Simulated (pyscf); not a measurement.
F–SiH(F)–SiH₃ -> SiH₄ + F–Si:–F [singlet], a 1,1-elimination (singlet surface; Si–Si, H–Si broken, H–Si formed). PySCF, gas phase, ωB97X-D3(BJ)/def2-SVP geometries. MP2 and CC: frozen core, UHF for open shells. ΔMP2 is the change of the MP2 total energy from the triple- to the quadruple-zeta basis. Energies in eV from the reactant's lowest minimum found.

Small-basis levels: PySCF, no dispersion term, spherical d functions. 

**Question.** In single points MP2/6-31G* puts the saddle at 2.92 eV and the reaction energy at +1.31 eV. Should these be trusted to within a few kcal/mol? Compare with CCSD(T)/def2-TZVPP + ΔMP2(QZVPP).

**Answer.** CCSD(T)/def2-TZVPP + ΔMP2(QZVPP) gives ΔE‡ = 2.51 eV and ΔE = +1.31 eV. MP2/6-31G* lies 0.41 eV over it in the barrier and 0.01 eV over it in the reaction energy, so on this step it does not hold to within 0.13 eV. CCSD(T)/def2-TZVPP + ΔMP2(QZVPP) has limits of its own. This is the saddle that the search found; another between the same sides may lie lower. The CCSD(T) − MP2 part came from the unnamed code, without density fitting, on the same reference.
